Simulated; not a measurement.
A set of cells, compared by their volume per atom.

Cell A: Ga (Cmce), 4 atoms in the cell, k-point mesh 16×16×14 on the run's own vectors.
```
CELL_PARAMETERS angstrom
      2.29571    -3.86758     0.00000
      2.29571     3.86758     0.00000
      0.00000     0.00000     4.57701
ATOMIC_POSITIONS crystal
  Ga 0.15624 0.84376 0.91689
  Ga 0.84376 0.15624 0.08311
  Ga 0.34376 0.65624 0.41689
  Ga 0.65624 0.34376 0.58311
```

Cell B: Ga (diamond, Fd-3m), 2 atoms in the cell; this is a structure built by hand that this text hasn't matched to a measured one, k-point mesh 16×16×16 on the run's own vectors.
```
Ga
1.0
    0.00000     2.94082     2.94082
    2.94082     0.00000     2.94082
    2.94082     2.94082     0.00000
Ga
2
Direct
  0.75000   0.75000   0.75000
  0.50000   0.50000   0.50000
```

Plane-wave PAW calculations with the program, its default PAW set. Each column's cells are at rest at that level. Cells are local rest points, mostly with their start's symmetry. The meshes named are those of the closing points.

Values (Å³):

```
cell    PBE  r2SCAN (own geometry)
----  -----  ---------------------
A     20.32                  19.21
B     25.43                  24.09
```

With PBE the value of B exceeds that of A by 5.11 Å³. With r2SCAN (own geometry) the value of B exceeds that of A by 4.88 Å³.
